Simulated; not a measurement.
A nudged elastic band was laid between two geometries of CH4BO (7 atoms, charge 0, multiplicity 2).

Theory: UKS PBE-D4/6-31G* in the program.

```
movable images  : 7
climbing image  : yes
spring          : 5.0 eV/Å²
optimiser       : quadratic models (default)
start path      : through a guess of the saddle point
force threshold : 0.03 eV/Å
iteration limit : 60
end points      : relaxed
```

Image 0:

```xyz
7
Properties=species:S:1:pos:R:3
C -0.721 0.393 -0.333
B 0.564 -0.505 -0.247
O 1.312 -0.593 0.887
H -1.609 -0.235 -0.534
H -0.652 1.098 -1.181
H -0.903 0.970 0.594
H 2.070 -1.197 0.768
```

Image 8:

```xyz
7
Properties=species:S:1:pos:R:3
C -0.657 0.903 -0.146
B 0.107 -0.430 -0.147
O 1.127 -0.582 0.770
H -0.155 -1.333 -0.914
H -1.481 1.119 -0.836
H -0.419 1.717 0.550
H 1.539 -1.462 0.679
```

**Question.** What changes between the two ends?

**Answer.** Bonds broken: C1–H4. Bonds formed: B2–H4.

**Question.** Give the energies along the band, and the barrier.

**Answer.** It converged. The highest image is number 4 of 0 to 8, 33.3 kcal/mol above the first end and 38.7 kcal/mol above the last; the last end lies 5.4 kcal/mol below the first. A vibrational analysis at the climbing image gives one clearly imaginary mode, 1359i cm⁻¹: a first-order saddle point.

```
image  path coordinate (Å)  energy (kcal/mol)  C1–H4 (Å)  B2–H4 (Å)
    0                 0.00                0.0       1.11       2.21
    1                 0.42                0.2       1.11       2.17
    2                 0.83                3.4       1.11       1.97
    3                 1.25               15.5       1.18       1.62
    4                 1.67               33.3       1.52       1.33
    5                 2.11               14.0       1.96       1.22
    6                 2.55                0.0       2.27       1.21
    7                 2.99               -4.3       2.39       1.21
    8                 3.43               -5.4       2.42       1.21
```

**Question.** What is the geometry of the highest image?

**Answer.** 
```xyz
7
Properties=species:S:1:pos:R:3
C -0.597 0.767 -0.251
B 0.458 -0.275 -0.219
O 1.397 -0.597 0.733
H -0.776 -0.732 -0.421
H -1.136 1.009 -1.174
H -0.969 1.286 0.650
H 1.685 -1.525 0.637
```

**Question.** What are the harmonic wavenumbers there?

**Answer.** 1359i, 339, 461, 528, 779, 854, 934, 1056, 1149, 1372, 1455, 1949, 3015, 3153, 3688 cm⁻¹.

The run took 59 s on 1 thread of Intel(R) Xeon(R) 6975P-C (Granite Rapids), with other jobs on the host, peak memory 0.21 GiB.
